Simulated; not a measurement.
in.yaml

```yaml
crystal:
  periodic: [false, false, false]
  atoms:
    - {symbol: B, position_ang: [0.000000, 0.467063, 0.571708]}
    - {symbol: C, position_ang: [0.000000, -0.467293, -0.447870]}
    - {symbol: H, position_ang: [0.000000, 0.558664, -0.795190]}
basis:
  gaussian: {orbitals: 6-31G}
magnetization: {spin_polarized: true, initial_magnetization: 0}
hamiltonian: {xc: {name: B3LYP}}
correlation: {method: ccsd_t, electrons: outside_noble_gas, diis_vectors: 12}
```

```sh
$ dft run in.yaml --threads 1 --pin off --events-out ev --progress --plain --max-ram 1536MiB
```

Roughly how long does this take on 1 thread of Intel Xeon, shared host, and how much host memory?

2.9 s wall and 0.11 GiB.

```
285 factors; integrals over basis functions are off by at most 2.7e-4 eV
mean field evaluation 1: about -1711.7321 eV, gradient 4.0e1 eV
mean field evaluation 2: about -1711.7330 eV, gradient 4.0e1 eV
mean field evaluation 4: about -1719.8409 eV, gradient 1.1e1 eV
mean field evaluation 8: about -1720.8907 eV, gradient 1.6e-1 eV
mean field evaluation 16: about -1720.8902 eV, gradient 8.6e-7 eV
mean field evaluation 32: about -1721.2754 eV, gradient 1.4e-2 eV
mean field evaluation 64: about -1720.8902 eV, gradient 5.4e-4 eV
mean field evaluation 96: about -1703.7108 eV, gradient 1.7e1 eV
mean field evaluation 128: about -1721.0524 eV, gradient 3.3e-5 eV
mean field -1721.27486347 eV, -63.2556845105 hartree, gradient 2.7e-6 eV, S^2 0.846912; 12 other end points of the search recorded, 0 dependent functions left out
2 core orbitals not correlated: weight in the atoms' cores, before any rotation towards them, 1.000 or more for the frozen orbitals, at most 0.000 for the correlated occupied ones
reference -1709.19769831 eV, -62.8118568770 hartree; 4, 4 occupied and 14, 14 virtual orbitals, 285 factors
second order -4.13414618 eV of doubles, -0.30638918 eV of singles
cycle   1  -4.07671395 eV  change    3.7e-1 eV  update   1.2e-1
cycle   2  -4.43286279 eV  change   -3.6e-1 eV  update   5.3e-2
cycle   3  -4.60003646 eV  change   -1.7e-1 eV  update   4.4e-2
cycle   4  -4.67590401 eV  change   -7.6e-2 eV  update   3.4e-2
cycle   5  -4.71504626 eV  change   -3.9e-2 eV  update   2.9e-2
cycle   6  -4.77186115 eV  change   -5.7e-2 eV  update   2.5e-2
cycle   7  -4.82220283 eV  change   -5.0e-2 eV  update   2.0e-2
cycle   8  -4.86730844 eV  change   -4.5e-2 eV  update   1.5e-2
cycle   9  -4.90878414 eV  change   -4.1e-2 eV  update   1.1e-2
cycle  10  -4.91338736 eV  change   -4.6e-3 eV  update   9.0e-3
cycle  11  -4.93865051 eV  change   -2.5e-2 eV  update   7.8e-3
cycle  12  -4.94150915 eV  change   -2.9e-3 eV  update   3.3e-3
cycle  13  -4.94312135 eV  change   -1.6e-3 eV  update   1.4e-3
cycle  14  -4.94324625 eV  change   -1.2e-4 eV  update   8.5e-4
cycle  15  -4.94281453 eV  change    4.3e-4 eV  update   4.1e-4
cycle  16  -4.94349713 eV  change   -6.8e-4 eV  update   2.0e-4
cycle  17  -4.94340246 eV  change    9.5e-5 eV  update   1.4e-4
cycle  18  -4.94337245 eV  change    3.0e-5 eV  update   9.1e-5
cycle  19  -4.94335443 eV  change    1.8e-5 eV  update   4.0e-5
cycle  20  -4.94337350 eV  change   -1.9e-5 eV  update   9.7e-6
cycle  21  -4.94336848 eV  change    5.0e-6 eV  update   3.5e-6
perturbative correction -0.63736347 eV, -0.0234226755 hartree
Total energy: -1714.77843026 eV, -63.0169449935 hartree
```
